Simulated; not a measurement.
All values below come from CAM-B3LYP/cc-pVTZ // B3LYP-D3(BJ)/def2-TZVP run with an electronic-structure code.

Input:
```yaml
crystal:
  periodic: [false, false, false]
  atoms:
    - { symbol: C, position_ang: [-0.050468, 0.018442, 0.073685] }
    - { symbol: O, position_ang: [1.190918, -0.188246, 0.404621] }
    - { symbol: H, position_ang: [-0.717021, -0.830903, 0.282277] }
    - { symbol: H, position_ang: [-0.446574, 0.989396, 0.404646] }
basis:
  gaussian: { orbitals: cc-pVTZ }
hamiltonian:
  xc: cam_b3lyp
magnetization:
  spin_polarized: true
  initial_magnetization: 2
```

Output:

```
Functional definition: CAM-B3LYP
451 factors; their error is unknown
108 factors; integrals over basis functions are off by at most 1.4e-5 eV
mean field evaluation 1: about -3111.3278 eV, gradient 1.8e1 eV
mean field evaluation 2: about -3111.9722 eV, gradient 1.4e1 eV
mean field evaluation 4: about -3112.7252 eV, gradient 1.6e0 eV
mean field evaluation 8: about -3112.7448 eV, gradient 3.0e-2 eV
mean field evaluation 16: about -3112.7394 eV, gradient 1.5e-5 eV
mean field -3112.73944978 eV, -114.3910648888 hartree, gradient 1.5e-5 eV, S^2 2.006609; 0 other end points of the search recorded, 0 dependent functions left out
reference -3112.73952470 eV, -114.3910676421 hartree; 9, 7 occupied and 79, 81 virtual orbitals, 451 factors
Total energy: -3112.73952470 eV, -114.3910676421 hartree
```
